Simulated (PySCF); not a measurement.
Constitutional and geometric isomers with formula C4H6. All species are isolated molecules in the gas phase. One relaxed conformer stands for each flexible species; it need not be the lowest. Strings in code marks are SMILES.

Quantity: vertical ionisation energy (energy after one electron is removed minus that of the parent at the parent's geometry), in eV.

A: `CC1C=C1`
B: `C1[C@H]2C[C@@H]12`
C: `C=C1CC1`
D: `C1=CCC1`
E: `CC#CC`
F: `C=C=CC`

Rank these by vertical ionisation energy (energy after one electron is removed minus that of the parent at the parent's geometry) (lowest first), as PBE-D3(BJ)/def2-TZVP // B3LYP-D3(BJ)/def2-TZVP (PySCF) gives it.

B (9.17 eV), F (9.31 eV), E (9.34 eV), D (9.43 eV), A (9.45 eV), C (9.69 eV)
